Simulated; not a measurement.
A run for the program: U-CCSD(T)/cc-pVDZ on CH3F (SMILES CF), a point of a bond scan (R = 4.446 Å).

Input:
```yaml
crystal:
  periodic: [false, false, false]
  atoms:
    - {symbol: C, position_ang: [-0.62647795, 0.09105665, 0.06073865]}
    - {symbol: F, position_ang: [3.75281901, -0.54546073, -0.36384545]}
    - {symbol: H, position_ang: [-0.90565264, -0.06687285, 1.10338236]}
    - {symbol: H, position_ang: [-0.86462950, 1.11200549, -0.24081309]}
    - {symbol: H, position_ang: [-1.14932132, -0.62077725, -0.57950621]}
basis:
  gaussian:
    orbitals: cc-pVDZ
correlation: {method: ccsd_t, electrons: outside_noble_gas}
scf: {omitted_lower_state_checks: [cluster_reference]}
magnetization: {spin_polarized: true, initial_magnetization: 0}
```

It printed:

```
Functional definition: HF
[...]
these checks for a lower state are left out or cut short: cluster_reference
integrals: 0.02 GiB planned
389 factors; integrals over basis functions are off by at most 9.9e-4 eV
mean field: 0.07 GiB planned
mean field evaluation 1: about -3770.1796 eV, gradient 3.1e1 eV
mean field evaluation 2: about -3770.1789 eV, gradient 3.1e1 eV
mean field evaluation 4: about -3772.4618 eV, gradient 1.6e1 eV
mean field evaluation 8: about -3773.9312 eV, gradient 2.8e0 eV
mean field evaluation 16: about -3774.1438 eV, gradient 3.1e-1 eV
mean field evaluation 32: about -3780.4798 eV, gradient 2.2e-1 eV
mean field evaluation 64: about -3780.4804 eV, gradient 1.9e-3 eV
mean field evaluation 96: about -3780.4848 eV, gradient 1.2e-2 eV
mean field evaluation 128: about -3780.4794 eV, gradient 5.8e-1 eV
mean field evaluation 160: about -3780.4804 eV, gradient 2.8e-6 eV
mean field evaluation 192: about -3780.4848 eV, gradient 9.9e-7 eV
mean field -3780.48475514 eV, -138.9302522467 hartree, gradient 9.9e-7 eV, S^2 1.009658; 12 other end points of the search recorded, 0 dependent functions left out
2 core orbitals not correlated
reference -3780.48475514 eV, -138.9302522467 hartree; 7, 7 occupied and 34, 34 virtual orbitals, 389 factors
second order -7.27708485 eV of doubles, -0.00000000 eV of singles
coupled cluster: 0.10 GiB planned
cycle   1  -7.97916514 eV  change   -7.0e-1 eV  update   4.3e-2
cycle   2  -8.17409559 eV  change   -1.9e-1 eV  update   1.5e-2
cycle   3  -8.18931178 eV  change   -1.5e-2 eV  update   4.8e-3
cycle   4  -8.18965688 eV  change   -3.5e-4 eV  update   1.8e-3
cycle   5  -8.18989596 eV  change   -2.4e-4 eV  update   7.0e-4
cycle   6  -8.19004748 eV  change   -1.5e-4 eV  update   2.6e-4
cycle   7  -8.19007199 eV  change   -2.5e-5 eV  update   9.2e-5
cycle   8  -8.19005956 eV  change    1.2e-5 eV  update   2.5e-5
cycle   9  -8.19005799 eV  change    1.6e-6 eV  update   7.7e-6
coupled cluster: 0.10 GiB planned
perturbative correction -0.09727444 eV, -0.0035747697 hartree
Total energy: -3788.77208757 eV, -139.2348060962 hartree
Checks for a lower state left out: cluster_reference
```

The calculation finished and met its thresholds. Its determinant has ⟨S²⟩ = 1.01, a mixture of spin states.

Cost: very roughly 4 core-seconds.
